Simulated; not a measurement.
Input for the program: U-wB97X-V/def2-TZVPPD on NaCl, a point of a bond scan (R = 2.836 Å). Files ending in .json are basis or fitting sets from the Basis Set Exchange.

Input:
```yaml
crystal:
  periodic: [false, false, false]
  atoms:
    - {symbol: Na, position_ang: [-0.00000000, -0.00000000, -1.43463971]}
    - {symbol: Cl, position_ang: [0.00000000, 0.00000000, 1.40088349]}
basis:
  gaussian:
    orbitals: def2-TZVPPD.json
hamiltonian:
  xc: {name: wB97X-V}
magnetization: {spin_polarized: true, initial_magnetization: 0}
```

Problem. Predict the final total energy.

Solution. -622.4577 hartree.

Problem. How many basis functions does it have, and what does it roughly cost on one machine?

Solution. 86 functions; about 8 core-seconds (a rough figure).
